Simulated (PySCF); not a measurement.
**Worked example for imidazole: deprotonation at atom N3**

Structure: `c1c[nH]cn1` (C3H4N2). Atom numbers as in the mapped SMILES `[cH:1]1[cH:2][nH:3][cH:4][n:5]1`. These are map numbers, not IUPAC locants.

Level of theory: ωB97X-D3(BJ)/ma-def2-TZVP single points in PySCF, grid level 2; every species was optimised with PBE0-D3(BJ)/ma-def2-SVP. ωB97X-D3(BJ) is ωB97X-V with D3(BJ) in place of VV10. Zero-point and thermal terms (298.15 K, 1 bar) come from unscaled PBE0-D3(BJ)/ma-def2-SVP harmonic frequencies, with soft modes damped to free rotors in the entropy.

Step: `c1c[nH]cn1` → `c1c[n-]cn1` + H⁺.

```csv
species,charge,multiplicity,E / Eh
c1c[nH]cn1,0,1,-226.390243
c1c[n-]cn1,-1,1,-225.816970
```

Thermal terms, products less reactant: Δ(H − E) = -30.47 kJ/mol, Δ(G − E) = -60.35 kJ/mol (the bare proton has no electronic energy, H = 5/2 RT). 1 Eh = 2625.50 kJ/mol.

What are ΔE, ΔH and ΔG of this step?

ΔE = 0.573273 Eh = 1505.13 kJ/mol; ΔH = 1474.7 kJ/mol; ΔG = 1444.8 kJ/mol, all in the gas phase at 298.15 K and 1 bar. The digits show the arithmetic; the method itself can be off by 10 kJ/mol or more.

Run times: 3 timed runs behind this (inputs of 8 to 9 atoms) needed 8.4 s to 11 min of wall time each, on one thread of Intel Xeon Platinum 8259CL. The hosts were shared with other jobs, which can slow a run.
